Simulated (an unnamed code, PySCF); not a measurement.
Process, species as SMILES: C1=CCSC1 + 6 [H][H] (H2) -> 4 C (CH4) + S (H2S)
Geometries: B3LYP-D3(BJ)/def2-TZVP minima from the unnamed code, one conformer each, not searched for the lowest. Frequencies are from the unnamed code or PySCF.

Quantity: energy of full hydrogenation (enthalpy at 298 K, with B3LYP-D3(BJ) rigid-rotor harmonic-oscillator terms), in kcal/mol. Cores are frozen in the correlated levels unless marked. Spin-orbit coupling is left out. Non-relativistic. CBS marks a two-point X^-3 extrapolation of the correlation energy; Hartree-Fock from the larger set. [CCSD(T)-MP2]/basis is that difference in the basis named.

From measured enthalpies of formation at 298 K: -96.9 kcal/mol (C1=CCSC1 20.8, CRC Handbook; [H][H] (H2) 0.0, ATcT 1.112; C (CH4) -17.8, ATcT 1.112; S (H2S) -4.9, G2/97 table). It holds spin-orbit effects, and any other conformers, which the calculations lack, and core correlation, which the frozen-core levels lack. This is an older compilation, not checked against later work.

```csv
level,program,energy of full hydrogenation (kcal/mol),error against measurement
HF/STO-3G,unnamed code,-129.6,-32.7
r2SCAN-D4/def2-TZVPD,unnamed code + dftd4,-97.7,-0.8
B3LYP-D3(BJ)/def2-TZVPD,unnamed code + dftd3,-98.0,-1.1
MP2/aug-cc-pV(T+d)Z,unnamed code,-93.3,3.6
SCS-MP2/STO-3G,unnamed code,-88.2,8.7
SCS-MP2/cc-pV(D+d)Z,unnamed code,-99.9,-3.0
"RI-MP2/CBS(aug-cc-pV(T+d)Z,aug-cc-pV(Q+d)Z)+[CCSD(T)-MP2]/aug-cc-pV(T+d)Z",unnamed code,-96.2,0.7
```
